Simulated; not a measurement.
Reaction: CHN (SMILES C#N) → CHN (methanidylidyneazanium, SMILES [C-]#[NH+])
Each species at its own B3LYP-D3(BJ)/def2-TZVP minimum.

Property: isomerisation energy (enthalpy at 298 K, B3LYP-D3(BJ) rigid-rotor harmonic-oscillator terms), in kJ/mol. Open shells are spin-unrestricted; no spin-orbit coupling. CBS(X,Y): correlation extrapolated as X^-3, Hartree-Fock from the larger set (Q,5: extrapolated as (X+1)exp(-9√X)). A bracket is a step between two methods taken in the basis named. Functionals run without relativity, which enters their misses. Double hybrids freeze cores in their MP2 part. '+ core + X2C': CCSD(T) terms for core correlation (cc-pwCVTZ) and scalar relativity (cc-pVTZ-DK).

From measured enthalpies of formation at 298 K: 15.0 kcal/mol (Active Thermochemical Tables 1.112 (ions: stationary electron), as tabulated in the package chemicals). The calculations leave out spin-orbit terms.

Task: What does PBE/def2-TZVPD give here, and how do the other levels compare?

Result: PBE gives 61.7 kJ/mol, 1.0 kJ/mol below it. Errors of the others: PBE0/def2-TZVPD -5.9; wB97M-V/def2-TZVPD -11.8; B2PLYP/def2-TZVPD 1.2; CCSD(T)/CBS(cc-pVQZ,cc-pV5Z) + core + X2C -0.7; CCSD(T)/CBS(cc-pVQZ,cc-pV5Z) + [CCSDT(Q) - CCSD(T)]/cc-pVQZ + [CCSDTQ - CCSDT(Q)]/cc-pVDZ + core + X2C -0.5 kJ/mol. Nearer than PBE: CCSD(T)/CBS(cc-pVQZ,cc-pV5Z) + core + X2C, CCSD(T)/CBS(cc-pVQZ,cc-pV5Z) + [CCSDT(Q) - CCSD(T)]/cc-pVQZ + [CCSDTQ - CCSDT(Q)]/cc-pVDZ + core + X2C.
